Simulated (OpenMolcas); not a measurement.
**doublet NH2, step by step**

Wanted: the energy (ROHF/6-31G), then a single-point energy (CASSCF(3,3)/6-31G), then the energy (CASPT2(3,3)/6-31G), then a single-point energy (SC-NEVPT2(3,3)/6-31G), then a single-point energy (MRCI(3,3)/6-31G) of doublet NH2. 

Program for the calculation: OpenMolcas 26.06.

1 further run of the same task is left out (set aside as unsound or not needed).

## Step 1: Starting point

NH2: 3 atoms, total charge 0, spin state doublet. As SMILES of the parent species, `[NH2-]`. The shape is that of a PBE0-D4/def2-TZVPD optimisation. That shape belongs to the parent species and isn't relaxed for this state.

Bond lengths: N1–H2 1.027 Å, N1–H3 1.027 Å. Angles: H2–N1–H3 101.8°.

## Step 2: The energy at ROHF/6-31G (run 1)

File step1.input:

```
* H2N Hartree-Fock

&GATEWAY
  BASLIB=$CurrDir
  COORD
  3
  angstrom
  N        0.342200      -0.203000       0.168700
  H        0.125500       0.801200       0.156000
  H       -0.467700      -0.598200      -0.324700
  BASIS=6-31G
  GROUP=NoSym

&SEWARD

&SCF
  UHF
  SPIN=2
  SCRAMBLE=0.25
  PRORBITALS=1 1

&RASSCF
  FILEORB=$Project.UnaOrb
  SPIN=2
  NACTEL=1 0 0
  INACTIVE=4
  RAS2=1
  OUTORBITALS=Canonical
  ORBLISTING=Nothing
```

The basis set 6-31G is read from a file made from the Basis Set Exchange's data (not shown).

Launch:

```bash
$ export MOLCAS_MEM=1860
$ pymolcas step1.input > step1.log
```

Standard output:

```text
--- Start Module: gateway ---
[...]
--- Stop Module: gateway /rc=_RC_ALL_IS_WELL_ ---
[...]
      Basis functions           13
[...]
--- Start Module: scf ---
[...]
       Convergence after  14 Iterations
[...]
::    Total SCF energy                                -55.5317215888
[...]
      Total spin, S                                     0.5034850327
[...]
--- Stop Module: scf /rc=_RC_ALL_IS_WELL_ ---
--- Start Module: rasscf ---
[...]
      Number of active orbitals                  1
[...]
      Spin quantum number                      0.5
[...]
      Active orbitals                            1
[...]
      Number of CSFs                             1
[...]
      Number of root(s) required                 1
[...]
      Convergence after  7 iterations
[...]
      printout of CI-coefficients larger than  0.05 for root  1
      energy=     -55.529623
      conf/sym  1     Coeff  Weight
             1  u   1.00000 1.00000
      Natural orbitals and occupation numbers for root  1
      sym 1:   1.000000
      ************************************************************************************************************************
      *                                                    Final results                                                     *
[...]
::    RASSCF root number  1 Total energy:    -55.52962341
[...]
      Total electronic charge=    9.000000
      Total            charge=   -0.000000
[...]
      Dipole Moment (debye):
      Origin of the operator (angstrom)=    0.2776   -0.1647    0.1369
                   X= -1.9595E+00               Y=  1.1623E+00               Z= -9.6566E-01           Total=  2.4745E+00
      Quadrupole Moment (debye*angstrom):
[...]
--- Stop Module: rasscf /rc=_RC_ALL_IS_WELL_ ---
[...]
```

It took 1.9 s on 1 thread of Arm Neoverse V2, shared host; peak memory 0.37 GiB.

## Step 3: A single-point energy at CASSCF(3,3)/6-31G (run 2)

File step2.input:

```
* H2N CASSCF
>>> EXPORT MOLCAS_PRINT=2
&GATEWAY
BasLib=$CurrDir
Coord
3
angstrom
N        0.342200      -0.203000       0.168700
H        0.125500       0.801200       0.156000
H       -0.467700      -0.598200      -0.324700
Basis=6-31G
Group=NoSym
&SEWARD
&RASSCF
FileOrb=$CurrDir/step1.RasOrb
Spin=2
Nactel=3 0 0
Inactive=3
Ras2=3
OrbListing=Nothing
```

The basis set 6-31G is read from a file made from the Basis Set Exchange's data (not shown).

Launch:

```bash
$ export MOLCAS_MEM=1860
$ pymolcas step2.input > step2.log
```

Standard output:

```text
--- Start Module: gateway ---
[...]
--- Stop Module: gateway /rc=_RC_ALL_IS_WELL_ ---
--- Start Module: seward ---
[...]
      Basis functions           13
--- Stop Module: seward /rc=_RC_ALL_IS_WELL_ ---
--- Start Module: rasscf ---
[...]
      Number of active orbitals                  3
[...]
      Spin quantum number                      0.5
[...]
      Active orbitals                            3
[...]
      Number of CSFs                             8
[...]
      Number of root(s) required                 1
[...]
      Convergence after 30 iterations
[...]
      printout of CI-coefficients larger than  0.05 for root  1
      energy=     -55.550961
      conf/sym  111     Coeff  Weight
             1  2u0   0.99372 0.98747
             8  0u2   0.10456 0.01093
      Natural orbitals and occupation numbers for root  1
      sym 1:   1.976538   1.000000   0.023462
      ************************************************************************************************************************
      *                                                    Final results                                                     *
[...]
::    RASSCF root number  1 Total energy:    -55.55096068
[...]
      Total electronic charge=    9.000000
      Total            charge=   -0.000000
[...]
      Dipole Moment (debye):
      Origin of the operator (angstrom)=    0.2776   -0.1647    0.1369
                   X= -1.9047E+00               Y=  1.1825E+00               Z= -9.3334E-01           Total=  2.4285E+00
      Quadrupole Moment (debye*angstrom):
[...]
--- Stop Module: rasscf /rc=_RC_ALL_IS_WELL_ ---
[...]
```

Wall time 1.7 s (1 thread of Arm Neoverse V2, shared host); peak memory 0.37 GiB.

## Step 4: A single-point energy at CASPT2(3,3)/6-31G (run 3)

File step3.inp:

```
* H2N CASPT2

&GATEWAY
 BasLib=$CurrDir
 Coord
 3
 angstrom
 N        0.342200      -0.203000       0.168700
 H        0.125500       0.801200       0.156000
 H       -0.467700      -0.598200      -0.324700
 Basis=6-31G
 Group=NoSym

&SEWARD

&RASSCF
 FileOrb=$CurrDir/step2.RasOrb
 Spin=2
 Nactel=3 0 0
 Inactive=3
 Ras2=3
 OrbListing=Nothing

&CASPT2
 Imaginary=0.1
 Frozen=1
```

The basis set 6-31G is read from a file made from the Basis Set Exchange's data (not shown).

Launch:

```bash
$ export MOLCAS_MEM=1860
$ pymolcas step3.inp > step3.log
```

Standard output:

```text
--- Start Module: gateway ---
[...]
--- Stop Module: gateway /rc=_RC_ALL_IS_WELL_ ---
[...]
      Basis functions           13
[...]
--- Start Module: rasscf ---
[...]
      Number of active orbitals                  3
[...]
      Spin quantum number                      0.5
[...]
      Active orbitals                            3
[...]
      Number of CSFs                             8
[...]
      Number of root(s) required                 1
[...]
      Convergence after  4 iterations
[...]
      printout of CI-coefficients larger than  0.05 for root  1
      energy=     -55.550961
      conf/sym  111     Coeff  Weight
             1  2u0   0.99372 0.98747
             8  0u2   0.10456 0.01093
      Natural orbitals and occupation numbers for root  1
      sym 1:   1.976538   1.000000   0.023462
      ************************************************************************************************************************
      *                                                    Final results                                                     *
[...]
::    RASSCF root number  1 Total energy:    -55.55096068
[...]
      Total electronic charge=    9.000000
      Total            charge=   -0.000000
[...]
      Dipole Moment (debye):
      Origin of the operator (angstrom)=    0.2776   -0.1647    0.1369
                   X= -1.9047E+00               Y=  1.1825E+00               Z= -9.3334E-01           Total=  2.4285E+00
      Quadrupole Moment (debye*angstrom):
[...]
--- Stop Module: rasscf /rc=_RC_ALL_IS_WELL_ ---
--- Start Module: caspt2 ---
[...]
      E2 (Variational):          -0.0709217061
      Total energy:             -55.6218823856
[...]
      Reference weight:           0.97593
[...]
::    CASPT2 Root  1     Total energy:    -55.62188239
[...]
--- Stop Module: caspt2 /rc=_RC_ALL_IS_WELL_ ---
[...]
```

It took 1.4 s on 1 thread of Arm Neoverse V2, shared host; peak memory 0.37 GiB.

## Step 5: A single-point energy at SC-NEVPT2(3,3)/6-31G (run 4)

File step4.input:

```
* H2N NEVPT2
>>> EXPORT MOLCAS_PRINT=2

&GATEWAY
 BasLib = $CurrDir
 Coord
 3
 angstrom
 N        0.342200      -0.203000       0.168700
 H        0.125500       0.801200       0.156000
 H       -0.467700      -0.598200      -0.324700
 Basis = 6-31G
 Group = NoSym

&SEWARD

&RASSCF
 FileOrb = $CurrDir/step2.RasOrb
 Spin = 2
 Nactel = 3 0 0
 Inactive = 3
 Ras2 = 3
 OrbListing = Nothing

&CASPT2
 SC-NEVPT2
 Frozen = 1
```

The basis set 6-31G is read from a file made from the Basis Set Exchange's data (not shown).

Launch:

```bash
$ export MOLCAS_MEM=1860
$ pymolcas step4.input > step4.log
```

Standard output:

```text
--- Start Module: gateway ---
[...]
--- Stop Module: gateway /rc=_RC_ALL_IS_WELL_ ---
[...]
      Basis functions           13
[...]
--- Start Module: rasscf ---
[...]
      Number of active orbitals                  3
[...]
      Spin quantum number                      0.5
[...]
      Active orbitals                            3
[...]
      Number of CSFs                             8
[...]
      Number of root(s) required                 1
[...]
      Convergence after  4 iterations
[...]
      printout of CI-coefficients larger than  0.05 for root  1
      energy=     -55.550961
      conf/sym  111     Coeff  Weight
             1  2u0   0.99372 0.98747
             8  0u2   0.10456 0.01093
      Natural orbitals and occupation numbers for root  1
      sym 1:   1.976538   1.000000   0.023462
      ************************************************************************************************************************
      *                                                    Final results                                                     *
[...]
::    RASSCF root number  1 Total energy:    -55.55096068
[...]
      Total electronic charge=    9.000000
      Total            charge=   -0.000000
[...]
      Dipole Moment (debye):
      Origin of the operator (angstrom)=    0.2776   -0.1647    0.1369
                   X= -1.9047E+00               Y=  1.1825E+00               Z= -9.3334E-01           Total=  2.4285E+00
      Quadrupole Moment (debye*angstrom):
[...]
--- Stop Module: rasscf /rc=_RC_ALL_IS_WELL_ ---
--- Start Module: caspt2 ---
[...]
      E2 (Variational):          -0.0706951463
[...]
      E2 (Variational):          -0.0703247563
      Total energy:             -55.6212854359
[...]
      Reference weight:           0.97642
[...]
::    SC-NEVPT2 Root  1     Total energy:    -55.62128544
[...]
--- Stop Module: caspt2 /rc=_RC_ALL_IS_WELL_ ---
[...]
```

Wall time 1.4 s (1 thread of Arm Neoverse V2, shared host); peak memory 0.37 GiB.

## Step 6: The energy at MRCI(3,3)/6-31G (run 5)

File step5.input:

```
&GATEWAY
 BASLIB
 $CurrDir
 COORD
 3
 angstrom
 N        0.342200      -0.203000       0.168700
 H        0.125500       0.801200       0.156000
 H       -0.467700      -0.598200      -0.324700
 BASIS
 6-31G
 GROUP
 NoSym

&SEWARD

&RASSCF
 FILEORB
 $CurrDir/step2.RasOrb
 SPIN
 2
 NACTEL
 3 0 0
 INACTIVE
 3
 RAS2
 3
 ORBLISTING
 Nothing

&MOTRA
 LUMORB
 FROZEN
 1

&GUGA
 ELECTRONS
 7
 SPIN
 2
 INACTIVE
 2
 ACTIVE
 3
 CIALL
 1

&MRCI
 SDCI
```

The basis set 6-31G is read from a file made from the Basis Set Exchange's data (not shown).

Launch:

```bash
$ export MOLCAS_MEM=1860
$ pymolcas step5.input > step5.log
```

Standard output:

```text
--- Start Module: gateway ---
[...]
--- Stop Module: gateway /rc=_RC_ALL_IS_WELL_ ---
[...]
      Basis functions           13
[...]
      Number of active orbitals                  3
[...]
      Spin quantum number                      0.5
[...]
      Active orbitals                            3
[...]
      Number of CSFs                             8
[...]
      Number of root(s) required                 1
[...]
      Convergence after  4 iterations
[...]
      printout of CI-coefficients larger than  0.05 for root  1
      energy=     -55.550961
      conf/sym  111     Coeff  Weight
             1  2u0   0.99372 0.98747
             8  0u2   0.10456 0.01093
      Natural orbitals and occupation numbers for root  1
      sym 1:   1.976538   1.000000   0.023462
      ************************************************************************************************************************
      *                                                    Final results                                                     *
[...]
::    RASSCF root number  1 Total energy:    -55.55096068
[...]
      Dipole Moment (debye):
      Origin of the operator (angstrom)=    0.2776   -0.1647    0.1369
                   X= -1.9047E+00               Y=  1.1825E+00               Z= -9.3334E-01           Total=  2.4285E+00
      Quadrupole Moment (debye*angstrom):
[...]
--- Start Module: guga ---
[...]
--- Start Module: mrci ---
[...]
       (But an ACPF correction will be computed)
       USE THE DEFAULT ACPF G-VALUE GFAC=  0.28571428571428570
[...]
                      CI ENERGY:   -55.63145488
[...]
                ACPF CORRECTION:    -0.00194730
[...]
      Total electronic charge=    9.000000
      Total            charge=   -0.000000
[...]
     ACPF CORRECTION:     -0.00194730
[...]
  CI State   1     Total energy:    -55.63145488     QDav:     -0.00275285     QACPF:     -0.00194730
[...]
```

Run time: 1.5 s. Hardware: 1 thread of Arm Neoverse V2, shared host; peak memory 0.37 GiB.

## Step 7: Outcome

| quantity | value |
| --- | --- |
| run 1, ROHF/6-31G: total energy | -55.52962 Eh |
| run 1, ROHF/6-31G: dipole moment | 2.47 D |
| run 2, CASSCF(3,3)/6-31G | no result (a known fault or a wrong state: its values are left out) |
| run 3, CASPT2(3,3)/6-31G | no result (a known fault or a wrong state: its values are left out) |
| run 4, SC-NEVPT2(3,3)/6-31G | no result (a known fault or a wrong state: its values are left out) |
| run 5, MRCI(3,3)/6-31G | no result (a known fault or a wrong state: its values are left out) |

In words: 4 of the 5 runs ended normally but are set aside, since settings or state are in doubt.
